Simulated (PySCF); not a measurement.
Gas-phase reaction: Al(CH3)3 + C → AlH + C4H8 (1-butene)

Computed with PySCF and rigid-rotor harmonic-oscillator thermochemistry at 1 bar. S°(298 K) at PBE0/def2-TZVP differs from the NASA 1993 table for C4H8 (1-butene) (-15 J/mol/K); whether the harmonic model or the table's entry is off was not settled. † marks an energy on the PBE0/def2-TZVP geometry and frequencies. CCSD(T) freezes the core. Open shells (unrestricted): C (multiplicity 3, electronic degeneracy 9); the rest are closed-shell singlets. Spin-orbit splitting is ignored; it lowers the true energy and changes the entropy of C. B3LYP is the form with VWN-RPA correlation. Methyl groups turn as free rotors in Al(CH3)3. CCSD(T) isn't extrapolated to the basis-set limit. The harmonic model lacks anharmonicity and excited electronic states, which grow with temperature; levels with a mode under 35 cm⁻¹ are left out. Internal rotation in C4H8 (1-butene) is treated as a harmonic vibration of one conformer, which makes the entropy rough.

ΔH° and ΔS° at 298 K: B3LYP/def2-TZVP† -411 kJ, -26 J/K; CCSD(T)/def2-SVP† -421 kJ, -26 J/K; M06-2X/def2-TZVP† -402 kJ, -26 J/K.

### Question
With the heat capacities included, give log10 K (1 bar) at 600, 800, 1200, 1600, 1800 K from B3LYP/def2-TZVP†, CCSD(T)/def2-SVP†, M06-2X/def2-TZVP†.

### Answer
| T (K) | B3LYP/def2-TZVP† | CCSD(T)/def2-SVP† | M06-2X/def2-TZVP† |
|---|---|---|---|
| 600 | 34.2 | 35.1 | 33.4 |
| 800 | 25.2 | 25.9 | 24.6 |
| 1200 | 16.1 | 16.5 | 15.7 |
| 1600 | 11.5 | 11.9 | 11.3 |
| 1800 | 10.0 | 10.3 | 9.8 |
